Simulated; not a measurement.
Born–Oppenheimer molecular dynamics of C₂H₇B (10 atoms, charge 0, multiplicity 1). It starts from a relaxed structure.

All numbers below come from an electronic-structure code, RKS B3LYP/6-31G.

| Item | Value |
| --- | --- |
| ensemble | NVT, Nosé–Hoover chain |
| time step | 0.5 fs |
| steps asked | 250 |
| set temperature | 300 K |
| thermostat | time constant 20 fs, chain length 3 |
| masses | H 3.016 u |
| seed | 907102 |

First frame:

```xyz
10
Properties=species:S:1:pos:R:3
B -0.069 -0.103 0.045
C -0.004 0.082 1.603
H -0.979 0.128 2.101
H 0.608 -0.697 2.081
H 0.524 1.029 1.813
H 0.961 -0.330 -0.536
C -1.385 -0.016 -0.805
H -1.630 -1.034 -1.157
H -2.257 0.364 -0.262
H -1.244 0.576 -1.721
```

Q: What does the run give?

A: All steps were run.

| Quantity | Value |
| --- | --- |
| steps done | 250 |
| time covered | 125 fs |
| mean temperature over the second half | 282 K |
| spread of the potential energy over the second half | 6.5 meV per atom |
| mean potential energy of the second half above the start | 22.7 meV per atom |

The conserved energy stayed within 0.18 meV per atom of its start (net change 0.14 meV per atom), so the integration is sound. A run of 0.12 ps of so small a system gives no equilibrium averages. Limits of this set-up: no polarisation functions.

Q: What happens to the structure?

A: The same pairs are bonded in the first frame and the last. Pairs count as bonded within 1.25 times the sum of covalent radii (0.12 Å more for H–H). The details hang on the random start.

Q: How do temperature and energy run in time?

A: 
| time (fs) | T (K) | potential energy less start (eV) | conserved less start (meV/atom) |
| --- | --- | --- | --- |
| 0.0 | 300 | 0.000 | 0.00 |
| 6.0 | 143 | 0.166 | 0.09 |
| 12.0 | 170 | 0.158 | 0.06 |
| 18.0 | 273 | 0.086 | 0.01 |
| 24.0 | 142 | 0.271 | 0.11 |
| 30.0 | 227 | 0.239 | 0.08 |
| 36.0 | 308 | 0.193 | 0.04 |
| 42.0 | 148 | 0.386 | 0.14 |
| 48.0 | 273 | 0.282 | 0.07 |
| 54.0 | 348 | 0.234 | 0.08 |
| 60.0 | 285 | 0.330 | 0.15 |
| 66.0 | 473 | 0.153 | 0.06 |
| 72.0 | 420 | 0.203 | 0.12 |
| 78.0 | 301 | 0.280 | 0.14 |
| 84.0 | 376 | 0.160 | 0.03 |
| 90.0 | 234 | 0.264 | 0.12 |
| 96.0 | 198 | 0.258 | 0.10 |
| 102.0 | 262 | 0.175 | 0.03 |
| 108.0 | 140 | 0.293 | 0.12 |
| 114.0 | 184 | 0.254 | 0.09 |
| 120.0 | 262 | 0.193 | 0.05 |

Run time: 6 min on 1 thread of Arm Neoverse V1, on a shared host, peak memory 0.091 GiB.
